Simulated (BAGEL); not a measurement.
# C3H6O (propionaldehyde), step by step

We compute the energy (HF/def2-SV(P)), then the energy (CASSCF(2,2)/def2-SV(P)) of C3H6O (propionaldehyde). 

Program for the calculation: BAGEL 1.2.2.

5 further runs of the same task are left out: 2 that didn't finish, 3 set aside as unsound or not needed.

## Step 1: The molecule

The species is C3H6O (10 atoms), meant as a singlet with charge 0. SMILES: `CCC=O`. Geometry: relaxed at PBE0-D4/def2-TZVP. This is one conformer, not always the lowest.

Bond lengths: C1–C2 1.524 Å, C2–C3 1.499 Å, C3–O4 1.200 Å, C1–H5 1.091 Å, C1–H6 1.093 Å, C1–H7 1.092 Å, C2–H8 1.091 Å, C2–H9 1.098 Å, C3–H10 1.115 Å. Some angles: C1–C2–C3 111.5°, C2–C3–O4 125.2°, C1–C2–H8 112.1°, C1–C2–H9 109.4°, C3–C2–H8 108.7°, C3–C2–H9 106.9°, C2–C1–H5 110.8°, C2–C1–H6 111.3°, C2–C1–H7 111.1°, C2–C3–H10 114.5°.

## Step 2: The energy at HF/def2-SV(P) (density fitting with svp-jkfit) (run 1)

Contents of calc.json:

```json
{ "bagel" : [

{
  "title" : "molecule",
  "basis" : "def2-sv_p_.json",
  "df_basis" : "svp-jkfit",
  "angstrom" : true,
  "geometry" : [
    { "atom" : "C", "xyz" : [      -0.707681,       0.551280,       0.734503 ] },
    { "atom" : "C", "xyz" : [       0.009990,      -0.611320,       0.059310 ] },
    { "atom" : "C", "xyz" : [       0.904630,      -0.138160,      -1.046290 ] },
    { "atom" : "O", "xyz" : [       0.876860,      -0.536860,      -2.177460 ] },
    { "atom" : "H", "xyz" : [      -1.291191,       0.203230,       1.587973 ] },
    { "atom" : "H", "xyz" : [       0.002599,       1.297520,       1.100043 ] },
    { "atom" : "H", "xyz" : [      -1.389281,       1.048440,       0.041103 ] },
    { "atom" : "H", "xyz" : [      -0.687970,      -1.346680,      -0.344940 ] },
    { "atom" : "H", "xyz" : [       0.650120,      -1.119310,       0.792320 ] },
    { "atom" : "H", "xyz" : [       1.632020,       0.651720,      -0.746620 ] }
  ]
},

{
  "title" : "hf"
},

{
  "title" : "print",
  "file" : "orbitals.molden",
  "orbitals" : true
}

]}
```

The basis set def2-SV(P) is read from a file made from the Basis Set Exchange's data (not shown).

On the command line:

```bash
$ BAGEL_NUM_THREADS=1 BAGEL calc.json > calc.out
```

Log:

```text
* using 1 threads per process

  ===============================================================
  ===============================================================

  *** Geometry ***

  { "atom" : "C", "xyz" : [     -1.337323,      1.041768,      1.388010 ] },
  { "atom" : "C", "xyz" : [      0.018878,     -1.155227,      0.112080 ] },
  { "atom" : "C", "xyz" : [      1.709503,     -0.261085,     -1.977202 ] },
  { "atom" : "O", "xyz" : [      1.657025,     -1.014518,     -4.114803 ] },
  { "atom" : "H", "xyz" : [     -2.439997,      0.384049,      3.000834 ] },
  { "atom" : "H", "xyz" : [      0.004911,      2.451957,      2.078780 ] },
  { "atom" : "H", "xyz" : [     -2.625361,      1.981264,      0.077673 ] },
  { "atom" : "H", "xyz" : [     -1.300075,     -2.544856,     -0.651842 ] },
  { "atom" : "H", "xyz" : [      1.228549,     -2.115189,      1.497268 ] },
  { "atom" : "H", "xyz" : [      3.084071,      1.231572,     -1.410907 ] },

  Number of auxiliary basis functions:      410

  Since a DF basis is specified, we compute 2- and 3-index integrals:
    o Being stored without compression. Storage requirement is 0.015 GB

  Number of basis functions:       68
  Number of electrons      :       32

    * METHOD: MOLECULE                             0.16

  *** RHF ***

  === Nuclear Repulsion ===
   117.0658905293

      * DIIS with orbital gradients will be used.

  === RHF iteration (def2-sv_p_.json) ===
      0       -191.58864978          0.02120957           0.03
      1       -191.72000555          0.01443494           0.04
      2       -191.78601317          0.00261633           0.03
      3       -191.78910684          0.00101358           0.03
      4       -191.78958855          0.00023868           0.03
      5       -191.78965865          0.00008923           0.04
      6       -191.78966715          0.00003344           0.03
      7       -191.78966814          0.00000813           0.03
      8       -191.78966819          0.00000135           0.04
      9       -191.78966819          0.00000040           0.03
     10       -191.78966819          0.00000017           0.03
     11       -191.78966819          0.00000008           0.03
     12       -191.78966819          0.00000004           0.03
     13       -191.78966819          0.00000002           0.03
     14       -191.78966819          0.00000001           0.03
    * SCF iteration converged.

    * Permanent dipole moment:
           (    0.137557,    -0.307634,    -1.188820) a.u.

    * METHOD: HF                                   0.62

    * METHOD: PRINT                                0.01

  ===============================================================
```

It took 0.95 s on 1 thread of Arm Neoverse V1, shared host.

## Step 3: The energy at CASSCF(2,2)/def2-SV(P) (density fitting with svp-jkfit, micro iterations 10, 2 states averaged) (run 2)

Contents of input.json:

```json
{ "bagel" : [

{
  "title" : "molecule",
  "basis" : "def2-sv_p_.json",
  "df_basis" : "svp-jkfit",
  "angstrom" : true,
  "geometry" : [
    { "atom" : "C", "xyz" : [      -0.707681,       0.551280,       0.734503 ] },
    { "atom" : "C", "xyz" : [       0.009990,      -0.611320,       0.059310 ] },
    { "atom" : "C", "xyz" : [       0.904630,      -0.138160,      -1.046290 ] },
    { "atom" : "O", "xyz" : [       0.876860,      -0.536860,      -2.177460 ] },
    { "atom" : "H", "xyz" : [      -1.291191,       0.203230,       1.587973 ] },
    { "atom" : "H", "xyz" : [       0.002599,       1.297520,       1.100043 ] },
    { "atom" : "H", "xyz" : [      -1.389281,       1.048440,       0.041103 ] },
    { "atom" : "H", "xyz" : [      -0.687970,      -1.346680,      -0.344940 ] },
    { "atom" : "H", "xyz" : [       0.650120,      -1.119310,       0.792320 ] },
    { "atom" : "H", "xyz" : [       1.632020,       0.651720,      -0.746620 ] }
  ]
},

{ "title" : "hf" },

{
  "title" : "casscf",
  "nstate" : 2,
  "nact" : 2,
  "nclosed" : 15,
  "active" : [6, 24],
  "thresh" : 1.0e-7,
  "maxiter" : 200,
  "natocc" : true,
  "maxiter_micro" : 10
},

{ "title" : "print", "file" : "orbitals.molden", "orbitals" : true }

]}
```

The basis set def2-SV(P) is read from a file made from the Basis Set Exchange's data (not shown).

On the command line:

```bash
$ BAGEL_NUM_THREADS=1 BAGEL input.json > input.out
```

Log:

```text
* using 1 threads per process

  ===============================================================
  ===============================================================

  *** Geometry ***

  { "atom" : "C", "xyz" : [     -1.337323,      1.041768,      1.388010 ] },
  { "atom" : "C", "xyz" : [      0.018878,     -1.155227,      0.112080 ] },
  { "atom" : "C", "xyz" : [      1.709503,     -0.261085,     -1.977202 ] },
  { "atom" : "O", "xyz" : [      1.657025,     -1.014518,     -4.114803 ] },
  { "atom" : "H", "xyz" : [     -2.439997,      0.384049,      3.000834 ] },
  { "atom" : "H", "xyz" : [      0.004911,      2.451957,      2.078780 ] },
  { "atom" : "H", "xyz" : [     -2.625361,      1.981264,      0.077673 ] },
  { "atom" : "H", "xyz" : [     -1.300075,     -2.544856,     -0.651842 ] },
  { "atom" : "H", "xyz" : [      1.228549,     -2.115189,      1.497268 ] },
  { "atom" : "H", "xyz" : [      3.084071,      1.231572,     -1.410907 ] },

  Number of auxiliary basis functions:      410

  Since a DF basis is specified, we compute 2- and 3-index integrals:
    o Being stored without compression. Storage requirement is 0.015 GB

  Number of basis functions:       68
  Number of electrons      :       32

    * METHOD: MOLECULE                             0.16

  *** RHF ***

  === Nuclear Repulsion ===
   117.0658905293

      * DIIS with orbital gradients will be used.

  === RHF iteration (def2-sv_p_.json) ===
      0       -191.58864978          0.02120957           0.03
      1       -191.72000555          0.01443494           0.03
      2       -191.78601317          0.00261633           0.03
      3       -191.78910684          0.00101358           0.03
      4       -191.78958855          0.00023868           0.03
      5       -191.78965865          0.00008923           0.03
      6       -191.78966715          0.00003344           0.03
      7       -191.78966814          0.00000813           0.03
      8       -191.78966819          0.00000135           0.03
      9       -191.78966819          0.00000040           0.03
     10       -191.78966819          0.00000017           0.03
     11       -191.78966819          0.00000008           0.03
     12       -191.78966819          0.00000004           0.03
     13       -191.78966819          0.00000002           0.03
     14       -191.78966819          0.00000001           0.03
    * SCF iteration converged.

    * Permanent dipole moment:
           (    0.137557,    -0.307634,    -1.188820) a.u.

    * METHOD: HF                                   0.61

  ---------------------------
      CASSCF calculation
  ---------------------------

    ==== Active orbitals : =====
         Orbital 6
         Orbital 24
    ============================

    * nstate   :      2
    * nclosed  :     15
    * nact     :      2
    * nvirt    :     51
  === CASSCF iteration (def2-sv_p_.json) ===

    * Using the second-order algorithm

      0  0      -191.78980322     7.92e-03      0.01
      0  1      -190.64433825     0.00e+00      0.01

  ERROR: EXCEPTION RAISED:  max size reached in AugHess
```

It took 1.1 s on 1 thread of Arm Neoverse V1, shared host.

The run stopped without converging.

## Step 4: Results

| quantity | value |
| --- | --- |
| run 1, HF/def2-SV(P): total energy | -191.78967 Eh |
| run 1, HF/def2-SV(P): dipole moment | 3.14 D |
| run 1, HF/def2-SV(P): HOMO energy | -11.43 eV |
| run 1, HF/def2-SV(P): LUMO energy | 3.88 eV |
| run 1, HF/def2-SV(P): HOMO–LUMO gap | 15.31 eV |
| run 2, CASSCF(2,2)/def2-SV(P) | no result (not converged) |

In words: 1 of the 2 runs did not end normally.
